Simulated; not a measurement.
How the band gap of rock-salt HfC moves with the method

No measured value is used here.

```csv
level (code),value (eV),cell (Å³/atom)
LDA,0.00,12.49
LDA+SOC,0.00,12.49
PBE,0.00,12.49
PBE-D4,0.00,12.39
PBEsol-D3(BJ),0.00,11.98
r²SCAN,0.00,12.49
r²SCAN0,0.00,12.48
r²SCANh,0.00,12.49
Hartree–Fock,1.84,13.45
```

Computed values are for a static lattice. Spin–orbit coupling is included only where a level's name says +SOC; with heavier elements it mostly lowers gaps and can invert bands. A gap of zero means that the bands touch or overlap; how far they overlap is not shown.  LDA, LDA+SOC, PBE and r²SCAN values are at one fixed cell taken from a published first-principles study (12.49 Å³/atom), not at their own equilibrium cells; the other values are at the level's own equilibrium cell. Cutoffs and k meshes differ between the levels. The program's density-functional and Hartree–Fock values are scalar-relativistic unless marked +SOC, with PAW data made under PBE.

The program is a first-principles code.
